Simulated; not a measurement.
A made-up structure of C₂H₃S₂ (charge +1), closed shell:

```xyz
7
angstrom
C -0.4539 1.2722 -0.3138
S 0.7855 0.2887 -0.5955
C 0.4321 -1.2159 0.3016
S 2.7881 0.5777 -1.1575
H -0.4379 2.2573 -0.7749
H -1.2993 0.9959 0.3124
H -0.5095 -1.1993 0.8543
```

It is relaxed with PBE-D4/def2-SVP and then PBE0-D4/def2-TZVP. Atoms count as bonded within 1.22 times the sum of their covalent radii (H–H: 0.88 Å). The end point is not checked to be a true minimum.

(1) Does its bonding change? (A judgement: the text doesn't fix the answer.)

## Answers

(1) The calculation gives: Yes. Formed: C1–C3; broken: none.

Where it ends: The first stage lowers the energy by 3.90 eV in 18 steps. It ends as C₂H₃S₂ ([S][S]1[CH][CH2]1), total charge +1:
C1  (-0.524, 0.994, -0.193)
S2  (1.166, 0.415, -0.375)
C3  (-0.060, -0.460, 0.049)
S4  (2.973, 0.618, -0.756)
H5  (-1.068, 1.218, -1.108)
H6  (-0.739, 1.620, 0.670)
H7  (-0.443, -1.429, 0.339)
(Å)

Labels in which every atom is bracketed show which atoms are joined, not bond orders.

For scale, one of the runs: PBE0-D4/def2-TZVP relaxation, 154 basis functions, launched by `dft run in.yaml --threads 2 --pin off --events-out ev --progress --plain --max-ram 4352MiB`. The run took about 26 s on 2 CPU threads of an Arm Neoverse V2 (shared host).
